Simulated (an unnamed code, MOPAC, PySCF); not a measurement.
Noncovalent pair: H2O (SMILES O) (first 3 atoms) with H2O (SMILES O); geometry from B3LYP-D3(BJ)/def2-TZVP, rigid monomers moved along the line of their centres of mass till O1···H5 is 2.22 Å.
(charge 0, multiplicity 1):
```xyz
6

O     -0.092     0.246     0.605
H      0.778     0.273     0.192
H     -0.551    -0.498     0.199
O      0.300    -0.420     3.695
H      0.140    -0.144     2.779
H     -0.095     0.265     4.241
```

Counterpoise-corrected where a basis set is named; no monomer relaxation. Rows marked so take none.

Rows in 3-21G carry no dispersion term and start afresh at each structure. The state that PM6 reach isn't checked.

Codes used: unnamed code (Gaussian orbitals); MOPAC for PM6 (differences of heats of formation); PySCF for 3-21G rows, the dispersion terms.

Problem. Predict the interaction energy from B3LYP-D4/def2-TZVPPD.

Solution. -4.6 kcal/mol

Problem. What is the computed interaction energy (PM6)?

Solution. -3.4 kcal/mol

Problem. What is the computed interaction energy (B3LYP/3-21G (no counterpoise))?

Solution. -10.8 kcal/mol

The unnamed code is a quantum-chemistry and plane-wave program.
